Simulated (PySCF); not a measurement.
C$_{2}$H$_{5}$O$_{2}$, charge +1, singlet, at the geometry of the source list. Base run: SVWN5/3-21G run with PySCF.

Input for PySCF:
```python
from pyscf import gto, scf, dft

mol = gto.Mole()
mol.atom = '''
    C    -0.07943100    0.61048000   -0.06917100
    O     0.08695300    1.81600400   -0.06917100
    O    -1.31588000    0.04088400   -0.06917100
    H    -1.94707700    0.78950200   -0.06917100
    C     0.99434500   -0.43682800   -0.06917100
    H     1.96875800    0.04778500   -0.06917100
    H     0.88923000   -1.07243300    0.81257600
    H     0.88923000   -1.07243300   -0.95091800
    H    -1.48613000   -0.72296300    0.55336600
'''
mol.basis = '3-21g'
mol.charge = 1
mol.verbose = 4
mol.build()

mf = dft.RKS(mol)
mf.xc = 'lda,vwn'
mf.kernel()
mf.analyze()
```

Each row names what was changed in the base input (with any setting that the change needs).

```tsv
change	ΔE vs base (mEh)	fitting functions
base	0.000	-
auxbasis = def2-universal-jfit	-0.531	251
auxbasis = def2-svp-ri	?	?
auxbasis = even-tempered beta=3.0	?	?
auxbasis = even-tempered beta=2.0	?	?
auxbasis = def2-tzvp-ri	-0.373	379
auxbasis = even-tempered beta=1.6	-3.852	372
auxbasis = def2-universal-jkfit	-0.213	394
auxbasis = cc-pvdz-jkfit	-0.170	395
auxbasis = cc-pvtz-ri	-0.333	474
```

What belongs in the gaps?


- auxbasis = def2-svp-ri, ΔE vs base (mEh): -14.883
- auxbasis = def2-svp-ri, fitting functions: 262
- auxbasis = even-tempered beta=3.0, ΔE vs base (mEh): -6.788
- auxbasis = even-tempered beta=3.0, fitting functions: 168
- auxbasis = even-tempered beta=2.0, ΔE vs base (mEh): -4.596
- auxbasis = even-tempered beta=2.0, fitting functions: 261

A fitting set is made for a task (jfit for Coulomb, jkfit for Coulomb and exchange, ri for correlation) and for a family of orbital bases.
